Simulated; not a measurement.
## Bulk modulus B0 of 1T (CdI2-type) ZrTe2 at several levels of theory

No measured value is used here.

```json
[
 {"level (code)": "LDA", "value (GPa)": "36.3", "cell (Å³/atom)": "27.65"},
 {"level (code)": "PBE", "value (GPa)": "8.8", "cell (Å³/atom)": "32.12"},
 {"level (code)": "PBEsol", "value (GPa)": "(withheld)", "cell (Å³/atom)": "28.53"},
 {"level (code)": "r²SCAN", "value (GPa)": "15.3", "cell (Å³/atom)": "32.52"}
]
```

Question: Some entries are withheld; supply them.

Answer: 
- PBEsol, value (GPa): 29.7

LDA, PBE, PBEsol, r²SCAN: the cell comes from a level without a dispersion term, which matters for the spacing of layers, chains or molecules. LDA, PBE, PBEsol, r²SCAN: the relaxation could not lower the start's symmetry, so the cell can be a saddle point above a distorted one. Each level is taken at its own relaxed cell. Cutoffs differ between the levels. The program's density-functional and Hartree–Fock values are scalar-relativistic unless marked +SOC, with PAW data made under PBE.
